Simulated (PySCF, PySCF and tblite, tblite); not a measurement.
# C6H11+: a path driven as rotation about a bond, and NMR exchange, part 2 of 2

PySCF and tblite. Atoms count from 0.

## Step 9: Barriers, rates and exchange

What the job is given:

```
{"job": {"smiles": "C/C=C(\\C)[CH+]C", "charge": 1, "mult": 1, "motion": "rotation", "what": "allyl or dienyl ion", "atoms": [2, 4], "drives": [{"terms": [["t", [1, 2, 4, 5], 0.25], ["t", [1, 2, 4, 13], 0.25], ["t", [3, 2, 4, 5], 0.25], ["t", [3, 2, 4, 13], 0.25]], "by": 180, "n": 12}], "study": "path", "level": {"kind": "nmr", "xc": "BHandHLYP", "basis": "pcSseg-1"}, "fields": [200, 500, 800], "first": 2, "seed": 295, "kind": "path"}, "charge": 1, "multiplicity": 1}
C     -2.449374    -0.419375     0.571349
C     -1.185529    -0.783544    -0.036185
C     -0.020872    -0.026594    -0.077313
C      0.041125     1.370492     0.455005
C      1.106368    -0.650966    -0.598533
C      2.454091    -0.120625    -0.631254
H     -2.442150     0.527938     1.100415
H     -2.777128    -1.222215     1.239260
H     -3.223385    -0.403863    -0.205449
H     -1.154558    -1.769851    -0.488209
H      0.400863     1.369408     1.483348
H     -0.935112     1.843562     0.437158
H      0.714849     1.980261    -0.139952
H      0.984267    -1.647553    -1.010461
H      2.761028    -0.006621    -1.678249
H      3.152993    -0.867123    -0.242156
H      2.579632     0.823401    -0.110999
```

What it wrote:

```text
stationary points (kcal/mol above the start)
  n  kind          group   xTB      DFT    lowest mode
  0  minimum      C1       0.00     0.00      34.5
  1  saddle       C1      21.06    32.79    -326.3
  2  minimum      Cs       1.23     2.97      61.8

GFN2-xTB energies: T/K, barrier G, reaction G (kcal/mol), k forward, k back (1/s)
 150.00    20.47     1.46   4.76e-18   1.28e-15
 200.00    20.56     1.48   1.41e-10   1.17e-08
 250.00    20.65     1.49    4.6e-06   0.000184
 298.15    20.73     1.48    0.00396     0.0971
 350.00    20.81     1.47      0.742       12.3
 400.00    20.88     1.45       32.7        407
 500.00    21.00     1.40   6.89e+03   5.62e+04

BHandHLYP/pcSseg-1 + D3(BJ) energies: T/K, barrier G, reaction G (kcal/mol), k forward, k back (1/s)
 150.00    32.20     3.20   3.82e-35   3.46e-30
 200.00    32.30     3.22   2.13e-23   1.39e-19
 250.00    32.39     3.22   2.54e-16   3.34e-13
 298.15    32.46     3.22   9.93e-12   4.55e-09
 350.00    32.54     3.21    3.5e-08   7.04e-06
 400.00    32.61     3.19   1.27e-05     0.0014
 500.00    32.74     3.13     0.0512        2.4
```

Barriers by level (kcal/mol; entropies in cal/(mol K)). Zero-point and thermal terms come from xTB in every row. ΔG‡ leaves symmetry out; the rate counts one path; effective ΔG‡, where given, is the barrier that would give that rate by Eyring's equation alone:

```csv
level,ΔE‡,with zero-point,ΔH‡,ΔS‡,ΔG‡ (298 K),ΔE of reaction,k at 298 K (1/s),effective ΔG‡
GFN2-xTB,21.06,20.14,19.71,-3.4,20.73,1.23,0.004,20.73
BHandHLYP/pcSseg-1 + D3(BJ),32.79,31.87,31.44,-3.4,32.46,2.97,9.9e-12,32.46
```

Sites that the driver pairs across this motion, and where their lines would merge (no couplings; faster rotations or exchange between molecules can average them sooner):

| nucleus | sites: shielding (ppm) | proton frequency (MHz) | spread (Hz) | coalescence (K) | lines at 298 K |
| --- | --- | --- | --- | --- | --- |
| 13C | C3: 173.7; C3 (end): 165.3 | 800 | 1692 | not given | – |
| 13C | C1: -55.5; C1 (end): -47.2 | 800 | 1665 | not given | – |
| 13C | C2: 29.0; C2 (end): 33.4 | 800 | 882 | not given | – |
| 13C | C4: -56.7; C4 (end): -53.0 | 800 | 744 | not given | – |
| 1H | H9, H13: 22.46; H9 (end): 21.57; H13 (end): 21.95 | 800 | 715 | not given | – |
| 13C | C5: 156.1; C5 (end): 157.9 | 800 | 373 | not given | – |
| 13C | C0: 156.3; C0 (end): 155.6 | 800 | 142 | not given | – |
| 1H | H14, H15, H16: 28.36; H14, H15, H16 (end): 28.49 | 800 | 104 | not given | – |

A dash: the driver gave no coalescence for this row (it judged the minor form too scarce).

Rows that set an atom against itself at the end compare its shielding in the two forms.

## Step 10: Shieldings, start: BHandHLYP/pcSseg-1

What the job is given:

```
{"job": {"kind": "nmr", "xc": "BHandHLYP", "basis": "pcSseg-1", "grid": 1, "pop": false}, "charge": 1, "multiplicity": 1}
C     -2.449374    -0.419375     0.571349
C     -1.185529    -0.783544    -0.036185
C     -0.020872    -0.026594    -0.077313
C      0.041125     1.370492     0.455005
C      1.106368    -0.650966    -0.598533
C      2.454091    -0.120625    -0.631254
H     -2.442150     0.527938     1.100415
H     -2.777128    -1.222215     1.239260
H     -3.223385    -0.403863    -0.205449
H     -1.154558    -1.769851    -0.488209
H      0.400863     1.369408     1.483348
H     -0.935112     1.843562     0.437158
H      0.714849     1.980261    -0.139952
H      0.984267    -1.647553    -1.010461
H      2.761028    -0.006621    -1.678249
H      3.152993    -0.867123    -0.242156
H      2.579632     0.823401    -0.110999
```

What it wrote:

```text
final grid: 58272 points
cycle   1  E = -234.7414594145  dE =  1.063e+00  |g| = 3.398e-01  |ddm| = 3.493e+00
cycle   2  E = -234.7649778271  dE = -2.352e-02  |g| = 2.179e-01  |ddm| = 7.437e-01
cycle   3  E = -234.7768063259  dE = -1.183e-02  |g| = 4.796e-02  |ddm| = 2.402e-01
cycle   4  E = -234.7774161891  dE = -6.099e-04  |g| = 4.322e-03  |ddm| = 6.136e-02
cycle   5  E = -234.7774224274  dE = -6.238e-06  |g| = 1.947e-03  |ddm| = 7.661e-03
cycle   6  E = -234.7774234922  dE = -1.065e-06  |g| = 8.998e-04  |ddm| = 2.447e-03
cycle   7  E = -234.7774237102  dE = -2.180e-07  |g| = 3.221e-04  |ddm| = 1.025e-03
cycle   8  E = -234.7774237417  dE = -3.142e-08  |g| = 6.536e-05  |ddm| = 3.622e-04
cycle   9  E = -234.7774237432  dE = -1.546e-09  |g| = 9.511e-06  |ddm| = 9.538e-05
cycle  10  E = -234.7774237432  dE = -2.620e-11  |g| = 4.287e-06  |ddm| = 1.381e-05
converged SCF energy = -234.7774237432

GIAO shielding tensors (ppm)
atom      isotropic    diamagn.    paramagn.     s11        s22        s33       span
  0 C      156.278     248.859     -92.581    123.412    169.824    175.597     52.186
  1 C      -55.500     259.117    -314.617   -188.468   -117.804    139.772    328.240
  2 C       29.026     264.791    -235.765    -59.933    -12.185    159.196    219.129
  3 C      173.677     245.929     -72.251    161.779    178.466    180.787     19.009
  4 C      -56.733     259.323    -316.056   -190.704   -119.276    139.781    330.485
  5 C      156.077     248.934     -92.857    123.617    168.958    175.658     52.041
  6 H       28.367      30.210      -1.842     23.554     29.461     32.086      8.532
  7 H       28.315      26.299       2.015     24.720     25.878     34.346      9.626
  8 H       28.372      26.153       2.219     24.898     25.682     34.536      9.638
  9 H       22.482      33.391     -10.909     16.464     22.594     28.388     11.924
 10 H       29.433      29.678      -0.245     25.709     26.607     35.983     10.274
 11 H       29.083      30.720      -1.636     23.858     28.939     34.453     10.595
 12 H       29.209      30.516      -1.307     24.122     28.841     34.664     10.542
 13 H       22.447      33.418     -10.972     16.380     22.636     28.324     11.944
 14 H       28.392      26.204       2.188     24.889     25.739     34.549      9.660
 15 H       28.299      26.285       2.014     24.664     25.930     34.302      9.639
 16 H       28.394      30.159      -1.765     23.598     29.513     32.071      8.473
```

Wall time 20 s (1 thread of Intel Xeon at 2.70GHz, shared host); peak memory 0.81 GiB.

This run: HOMO -14.20 eV, LUMO -7.33 eV.

## Step 11: Single-point energy, saddle of leg 1: BHandHLYP/pcSseg-1

What the job is given:

```
{"job": {"kind": "sp", "xc": "BHandHLYP", "basis": "pcSseg-1", "grid": 1, "pop": false}, "charge": 1, "multiplicity": 1}
C     -2.385372    -0.488941     0.830094
C     -1.161975    -0.909329     0.113868
C     -0.135884    -0.140632    -0.215168
C      0.030602     1.371440     0.040863
C      1.073750    -0.236653    -0.938641
C      2.392630    -0.291164    -0.347543
H     -2.401821     0.572441     1.058713
H     -2.479578    -1.053735     1.756672
H     -3.258334    -0.734706     0.225406
H     -1.088758    -1.967086    -0.103936
H      0.370800     1.541157     1.060608
H     -0.954712     1.806132    -0.127335
H      0.708328     1.883580    -0.646512
H      1.022485    -0.239819    -2.027658
H      3.119461     0.359060    -0.838114
H      2.746258    -1.309133    -0.573438
H      2.402119    -0.162613     0.732120
```

What it wrote:

```text
final grid: 58272 points
cycle   1  E = -234.6692526091  dE =  1.136e+00  |g| = 4.217e-01  |ddm| = 3.469e+00
cycle   2  E = -234.6807916183  dE = -1.154e-02  |g| = 4.139e-01  |ddm| = 9.440e-01
cycle   3  E = -234.7239159384  dE = -4.312e-02  |g| = 6.406e-02  |ddm| = 4.455e-01
cycle   4  E = -234.7248571931  dE = -9.413e-04  |g| = 3.275e-02  |ddm| = 8.070e-02
cycle   5  E = -234.7250966413  dE = -2.394e-04  |g| = 4.149e-03  |ddm| = 2.801e-02
cycle   6  E = -234.7251022808  dE = -5.639e-06  |g| = 2.454e-03  |ddm| = 6.371e-03
cycle   7  E = -234.7251039187  dE = -1.638e-06  |g| = 5.315e-04  |ddm| = 2.986e-03
cycle   8  E = -234.7251040223  dE = -1.036e-07  |g| = 1.455e-04  |ddm| = 8.446e-04
cycle   9  E = -234.7251040291  dE = -6.822e-09  |g| = 4.205e-05  |ddm| = 2.357e-04
cycle  10  E = -234.7251040297  dE = -5.373e-10  |g| = 9.990e-06  |ddm| = 5.462e-05
converged SCF energy = -234.7251040297
```

It took 8.9 s on 1 thread of Intel Xeon at 2.70GHz, shared host; peak memory 0.6 GiB.

In short: HOMO -13.22 eV, LUMO -7.12 eV.

## Step 12: Shieldings, end: BHandHLYP/pcSseg-1

What the job is given:

```
{"job": {"kind": "nmr", "xc": "BHandHLYP", "basis": "pcSseg-1", "grid": 1, "pop": false}, "charge": 1, "multiplicity": 1}
C     -2.023824    -0.503532     0.993545
C     -0.673441    -0.624347     0.485035
C      0.054875     0.376643    -0.144593
C     -0.550310     1.732529    -0.352589
C      1.351186     0.143071    -0.589089
C      2.157335    -1.061419    -0.517433
H     -2.473340     0.473329     0.851187
H     -2.034179    -0.771575     2.056059
H     -2.651414    -1.276748     0.536061
H     -0.210083    -1.594012     0.621545
H     -0.818948     2.182299     0.601260
H     -1.451568     1.660190    -0.958252
H      0.141755     2.399686    -0.856525
H      1.847271     0.984232    -1.064548
H      3.091550    -0.827473     0.005422
H      2.491772    -1.321622    -1.527845
H      1.686068    -1.922333    -0.055291
```

What it wrote:

```text
final grid: 58272 points
cycle   1  E = -234.7364282084  dE =  1.061e+00  |g| = 3.413e-01  |ddm| = 3.515e+00
cycle   2  E = -234.7603767241  dE = -2.395e-02  |g| = 2.178e-01  |ddm| = 7.048e-01
cycle   3  E = -234.7721234707  dE = -1.175e-02  |g| = 4.671e-02  |ddm| = 2.366e-01
cycle   4  E = -234.7727036957  dE = -5.802e-04  |g| = 5.095e-03  |ddm| = 5.960e-02
cycle   5  E = -234.7727100637  dE = -6.368e-06  |g| = 3.093e-03  |ddm| = 7.804e-03
cycle   6  E = -234.7727126174  dE = -2.554e-06  |g| = 1.207e-03  |ddm| = 3.648e-03
cycle   7  E = -234.7727130419  dE = -4.244e-07  |g| = 3.262e-04  |ddm| = 1.322e-03
cycle   8  E = -234.7727130736  dE = -3.178e-08  |g| = 6.091e-05  |ddm| = 3.522e-04
cycle   9  E = -234.7727130752  dE = -1.568e-09  |g| = 1.387e-05  |ddm| = 1.056e-04
cycle  10  E = -234.7727130753  dE = -4.474e-11  |g| = 5.772e-06  |ddm| = 1.986e-05
converged SCF energy = -234.7727130753

GIAO shielding tensors (ppm)
atom      isotropic    diamagn.    paramagn.     s11        s22        s33       span
  0 C      155.581     249.184     -93.603    121.238    169.188    176.317     55.079
  1 C      -47.218     259.698    -306.915   -198.079   -106.701    163.128    361.207
  2 C       33.402     264.859    -231.456    -62.821      0.993    162.035    224.856
  3 C      165.275     245.212     -79.937    152.891    159.754    183.181     30.290
  4 C      -53.037     258.179    -311.215   -196.764   -102.458    140.111    336.875
  5 C      157.929     249.713     -91.784    121.428    172.864    179.496     58.068
  6 H       28.381      30.008      -1.627     23.605     29.412     32.127      8.522
  7 H       28.351      26.770       1.582     24.719     25.905     34.429      9.710
  8 H       28.349      26.774       1.575     24.721     25.900     34.427      9.706
  9 H       21.570      34.463     -12.893     15.121     21.159     28.431     13.310
 10 H       29.103      29.402      -0.299     24.918     27.916     34.475      9.557
 11 H       29.107      29.410      -0.302     24.919     27.923     34.480      9.562
 12 H       29.383      29.893      -0.511     25.069     27.909     35.171     10.102
 13 H       21.951      32.621     -10.670     15.110     21.342     29.401     14.291
 14 H       28.501      26.458       2.043     25.064     25.890     34.548      9.483
 15 H       28.481      26.440       2.041     25.015     25.921     34.506      9.491
 16 H       28.493      31.127      -2.635     23.910     28.842     32.726      8.816
```

Run time: 20 s. Hardware: 1 thread of Intel Xeon at 2.70GHz, shared host; peak memory 0.81 GiB.

Key values: HOMO -14.15 eV, LUMO -7.51 eV.

## Step 13: Second level: BHandHLYP/pcSseg-1 + D3(BJ)

What the job is given:

```
{"job": {"smiles": "C/C=C(\\C)[CH+]C", "charge": 1, "mult": 1, "motion": "rotation", "what": "allyl or dienyl ion", "atoms": [2, 4], "drives": [{"terms": [["t", [1, 2, 4, 5], 0.25], ["t", [1, 2, 4, 13], 0.25], ["t", [3, 2, 4, 5], 0.25], ["t", [3, 2, 4, 13], 0.25]], "by": 180, "n": 12}], "study": "path", "level": {"kind": "nmr", "xc": "BHandHLYP", "basis": "pcSseg-1", "wide": true, "grid": 1}, "fields": [200, 500, 800], "first": 2, "seed": 295, "kind": "pathvar"}, "charge": 1, "multiplicity": 1}
C     -2.449374    -0.419375     0.571349
C     -1.185529    -0.783544    -0.036185
C     -0.020872    -0.026594    -0.077313
C      0.041125     1.370492     0.455005
C      1.106368    -0.650966    -0.598533
C      2.454091    -0.120625    -0.631254
H     -2.442150     0.527938     1.100415
H     -2.777128    -1.222215     1.239260
H     -3.223385    -0.403863    -0.205449
H     -1.154558    -1.769851    -0.488209
H      0.400863     1.369408     1.483348
H     -0.935112     1.843562     0.437158
H      0.714849     1.980261    -0.139952
H      0.984267    -1.647553    -1.010461
H      2.761028    -0.006621    -1.678249
H      3.152993    -0.867123    -0.242156
H      2.579632     0.823401    -0.110999
```

What it wrote:

```text
stationary points (kcal/mol above the start)
  n  kind          group   xTB      DFT    lowest mode
  0  minimum      C1       0.00     0.00      34.5
  1  saddle       C1      21.06    32.77    -326.3
  2  minimum      Cs       1.23     2.96      61.8

GFN2-xTB energies: T/K, barrier G, reaction G (kcal/mol), k forward, k back (1/s)
 150.00    20.47     1.46   4.76e-18   1.28e-15
 200.00    20.56     1.48   1.41e-10   1.17e-08
 250.00    20.65     1.49    4.6e-06   0.000184
 298.15    20.73     1.48    0.00396     0.0971
 350.00    20.81     1.47      0.742       12.3
 400.00    20.88     1.45       32.7        407
 500.00    21.00     1.40   6.89e+03   5.62e+04

BHandHLYP/pcSseg-1 + D3(BJ) energies: T/K, barrier G, reaction G (kcal/mol), k forward, k back (1/s)
 150.00    32.18     3.19   4.03e-35   3.52e-30
 200.00    32.28     3.21   2.21e-23   1.41e-19
 250.00    32.37     3.21   2.63e-16   3.38e-13
 298.15    32.45     3.21   1.02e-11   4.59e-09
 350.00    32.53     3.20   3.58e-08    7.1e-06
 400.00    32.59     3.18    1.3e-05    0.00141
 500.00    32.72     3.12      0.052       2.41
```

Barriers by level (kcal/mol; entropies in cal/(mol K)). Zero-point and thermal terms come from xTB in every row. ΔG‡ leaves symmetry out; the rate counts one path; effective ΔG‡, where given, is the barrier that would give that rate by Eyring's equation alone:

| level | ΔE‡ | with zero-point | ΔH‡ | ΔS‡ | ΔG‡ (298 K) | ΔE of reaction | k at 298 K (1/s) | effective ΔG‡ |
| --- | --- | --- | --- | --- | --- | --- | --- | --- |
| GFN2-xTB | 21.06 | 20.14 | 19.71 | -3.4 | 20.73 | 1.23 | 0.004 | 20.73 |
| BHandHLYP/pcSseg-1 + D3(BJ) | 32.77 | 31.86 | 31.43 | -3.4 | 32.45 | 2.96 | 1e-11 | 32.45 |

## Step 14: Outcome

This closing draws on all 2 parts.

| quantity | value |
| --- | --- |
| barrier (BHandHLYP/pcSseg-1 + D3(BJ)) | ΔE‡ 32.8, ΔG‡(298 K) 32.5 kcal/mol |
| barrier (GFN2-xTB) | ΔE‡ 21.1 kcal/mol |
| rate at 298 K | 9.9e-12 s⁻¹ |
| end of the path | 3.0 kcal/mol from the start |
| stages that failed or stayed incomplete | 1 |

In words: DFT puts the top 32.8 kcal/mol above the start (xTB: 21.1); the rate from the DFT barrier is 9.9e-12 s⁻¹ at 298 K. An error of 1.4 kcal/mol changes that rate tenfold.
